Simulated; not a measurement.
Input:

```yaml
crystal:
  periodic: [false, false, false]
  atoms:
    - { symbol: Al, position_ang: [0.0, 0.0, 0.0] }
    - { symbol: F, position_ang: [0.0, 0.0, 2.04] }
    - { symbol: H, position_ang: [1.351, 0.0, -0.78] }
    - { symbol: H, position_ang: [-1.351, 0.0, -0.78] }
    - { symbol: O, position_ang: [0.0869, -1.972, 0.6559] }
    - { symbol: H, position_ang: [-0.4595, -2.5566, 0.0397] }
    - { symbol: H, position_ang: [0.0526, -1.1932, 1.752] }
basis:
  gaussian: { orbitals: def2-TZVP }
hamiltonian:
  xc: b3lyp
relax:
  f_tol: 0.15
  max_steps: 25
  restrain:
    - { distance: [0, 4], at: 1.78, k: 30.0 }
    - { distance: [6, 1], at: 0.92, k: 30.0 }
    - { distance: [0, 1], at: 2.89, k: 30.0 }
    - { distance: [6, 4], at: 2.21, k: 30.0 }
```

Run as:

```bash
$ dft run input.yaml --threads 4 --pin off --max-ram 5120MiB --backend cpu --events-out ev --progress --plain --runs-dir out
```

Hardware: 4 threads of Intel(R) Xeon(R) 6975P-C (Granite Rapids), on a shared host.

Q: Roughly how long does this run take, and how much memory?

A: 7.6 s, with a peak of 0.21 GiB, for 8 ionic steps.
